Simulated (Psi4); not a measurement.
# DSD-PBEP86/aug-cc-pVDZ (density fitting for correlation) run of BNH3Cl (SMILES NBCl)

What is the vertical singlet–triplet gap of BNH3Cl at DSD-PBEP86/aug-cc-pVDZ (density fitting for correlation)? 

The calculation is run with Psi4 1.11.

### Step 1. The structure to begin with

BNH3Cl: 6 atoms, total charge 0, spin state singlet. As SMILES, `NBCl`. Geometry: relaxed at PBE0-D4/def2-TZVP.

Bond lengths: N1–B2 1.383 Å, B2–Cl3 1.768 Å, N1–H4 1.005 Å, N1–H5 1.006 Å, B2–H6 1.191 Å. Angles: N1–B2–Cl3 119.7°, N1–B2–H6 121.5°, Cl3–B2–H6 118.8°, B2–N1–H4 122.2°, B2–N1–H5 123.2°, H4–N1–H5 114.7°.

### Step 2. A single-point energy at DSD-PBEP86/aug-cc-pVDZ (density fitting for correlation)

Contents of bclh3n.xyz:

```xyz
6
BClH3N
N     -0.395600    -0.007800    -0.658000
B      0.369600    -0.158900     0.483700
Cl     0.529900     1.189300     1.616000
H     -0.511800    -0.749300    -1.326600
H     -0.878600     0.844500    -0.888200
H      0.928800    -1.181900     0.727100
```

Contents of bclh3n.py:

```python
import psi4

psi4.set_memory(2200000000)
psi4.set_num_threads(1)
psi4.core.set_output_file('psi4.out', False)

with open('bclh3n.xyz') as f:
    atoms = ''.join(f.readlines()[2:])
m = psi4.geometry('0 1\n' + atoms + 'symmetry c1\nno_reorient\nno_com')

options = {'basis': 'aug-cc-pVDZ', 'reference': 'rks', 'puream': True, 'e_convergence': 1e-09, 'd_convergence': 1e-08, 'scf_type': 'pk', 'dft_radial_points': 99, 'dft_spherical_points': 590, 'num_frozen_docc': 7}
psi4.set_options(options)

e_tot = psi4.energy('DSD-PBEP86', molecule=m)
print(f'total energy {e_tot:.8f} hartree = {e_tot * 27.211386:.5f} eV')
```

Started as:

```bash
$ python bclh3n.py
```

psi4.out:

```text
[...]
  Running in c1 symmetry.
[...]
  Nuclear repulsion =   85.398153537645058
[...]
  Multiplicity = 1
[...]
  Nalpha       = 16
  Nbeta        = 16
[...]
    Number of basis functions: 100
[...]
   @RKS iter   1:  -540.84389475405999   -4.76134e-01   5.52622e-03 ADIIS/DIIS
[...]
   @RKS iter  11:  -540.98267494614561   -4.43379e-12   5.21504e-09 DIIS
[...]
    Orbital Energies [Eh]
    ---------------------
    Doubly Occupied:
       1A   -103.667127     2A    -15.148341     3A    -10.168885
       4A     -7.733331     5A     -7.730090     6A     -7.729464
       7A     -7.351693     8A     -1.093020     9A     -1.002873
      10A     -0.670617    11A     -0.649742    12A     -0.543704
      13A     -0.470671    14A     -0.451827    15A     -0.398830
      16A     -0.389052
[...]
  @RKS Final Energy:  -540.98267494614561
   => Energetics <=
    Nuclear Repulsion Energy =             85.3981535376450580
    One-Electron Energy =                -914.2147880913601057
    Two-Electron Energy =                 299.2996994004935800
    DFT Exchange-Correlation Energy =     -11.4657397929241682
    Empirical Dispersion Energy =           0.0000000000000000
    VV10 Nonlocal Energy =                  0.0000000000000000
    Total Energy =                       -540.9826749461457212
[...]
 Multipole Moments:
 ------------------------------------------------------------------------------------
     Multipole            Electronic (a.u.)      Nuclear  (a.u.)        Total (a.u.)
 ------------------------------------------------------------------------------------
 L = 1.  Multiply by 2.5417464519 to convert [e a0] to [Debye]
 Dipole X            :        -14.8371709           14.4101066           -0.4270644
 Dipole Y            :        -34.8934817           34.5485399           -0.3449417
 Dipole Z            :        -45.8843879           44.9694347           -0.9149532
 Magnitude           :                                                    1.0670090
[...]
```

The script printed:

```text
total energy -541.20208603 hartree = -14726.85887 eV
```

Run time: 11 s. Hardware: 1 thread of AMD EPYC 9R45 (Zen 5), shared host; peak memory 0.99 GiB.

### Step 3. The triplet

Contents of input.inp:

```
memory 2200 mb

molecule {
  0 3
  N     -0.395600    -0.007800    -0.658000
  B      0.369600    -0.158900     0.483700
  Cl     0.529900     1.189300     1.616000
  H     -0.511800    -0.749300    -1.326600
  H     -0.878600     0.844500    -0.888200
  H      0.928800    -1.181900     0.727100
  symmetry c1
  no_reorient
  no_com
}

set {
  reference            uks
  puream               true
  e_convergence        1e-09
  d_convergence        1e-08
  scf_type             pk
  dft_radial_points    99
  dft_spherical_points 590
  num_frozen_docc      7
  maxiter              100
}

e, wfn = energy('dsd-pbep86/aug-cc-pVDZ', return_wfn=True)
print_variables()
```

Started as:

```bash
$ psi4 -n 1 input.inp input.out
```

input.out:

```text
[...]
  Running in c1 symmetry.
[...]
  Nuclear repulsion =   85.398153537645058
[...]
  Multiplicity = 3
[...]
  Nalpha       = 17
  Nbeta        = 15
[...]
    Number of basis functions: 100
[...]
   @UKS iter   1:  -540.48243309915267   -1.14672e-01   6.80334e-03 ADIIS/DIIS
[...]
   @UKS iter  23:  -540.71581329351591    5.79803e-12   6.26434e-09 DIIS
[...]
   @S^2 Observed:                2.013367526E+00
[...]
    Orbital Energies [Eh]
    ---------------------
    Alpha Occupied:
       1A   -103.795836     2A    -15.102476     3A    -10.292142
       4A     -7.869850     5A     -7.851213     6A     -7.849209
       7A     -7.291599     8A     -1.123830     9A     -1.049278
      10A     -0.679374    11A     -0.625946    12A     -0.585956
      13A     -0.532044    14A     -0.527434    15A     -0.481205
      16A     -0.401866    17A     -0.130828
    Alpha Virtual:
      18A      0.023130    19A      0.037965    20A      0.039084
      21A      0.053395    22A      0.065249    23A      0.081109
      24A      0.093138    25A      0.123074    26A      0.131251
[...]
  @UKS Final Energy:  -540.71581329351591
   => Energetics <=
    Nuclear Repulsion Energy =             85.3981535376450580
    One-Electron Energy =                -912.7864038497912134
    Two-Electron Energy =                 298.1222805966410760
    DFT Exchange-Correlation Energy =     -11.4498435780107588
    Empirical Dispersion Energy =           0.0000000000000000
    VV10 Nonlocal Energy =                  0.0000000000000000
    Total Energy =                       -540.7158132935159074
  UHF NO Occupations:
  HONO-2 :   15  A 1.9969789
  HONO-1 :   16  A 1.0000000
[...]
 Multipole Moments:
 ------------------------------------------------------------------------------------
     Multipole            Electronic (a.u.)      Nuclear  (a.u.)        Total (a.u.)
 ------------------------------------------------------------------------------------
 L = 1.  Multiply by 2.5417464519 to convert [e a0] to [Debye]
 Dipole X            :        -14.6348360           14.4101066           -0.2247295
 Dipole Y            :        -33.8615897           34.5485399            0.6869503
 Dipole Z            :        -44.8891441           44.9694347            0.0802906
 Magnitude           :                                                    0.7272211
[...]
```

It took 30 s on 1 thread of AMD EPYC 9R45 (Zen 5), shared host; peak memory 0.99 GiB.

### Step 4. Results

Level: DSD-PBEP86/aug-cc-pVDZ (density fitting for correlation), 7 core orbitals frozen.

```
                                                         quantity          value
                                            singlet: total energy  -541.20209 Eh
                       singlet: HOMO energy (SCF part's orbitals)      -10.59 eV
                       singlet: LUMO energy (SCF part's orbitals)        0.55 eV
                     singlet: HOMO–LUMO gap (SCF part's orbitals)       11.13 eV
                                            triplet: total energy  -540.93316 Eh
triplet: HOMO energy (SCF part's orbitals) (highest over α and β)       -3.56 eV
                                                    triplet: ⟨S²⟩          2.013
                 vertical energy of the triplet above the singlet       7.318 eV
```

At this shape the triplet lies 7.32 eV (706 kJ/mol) above the singlet.
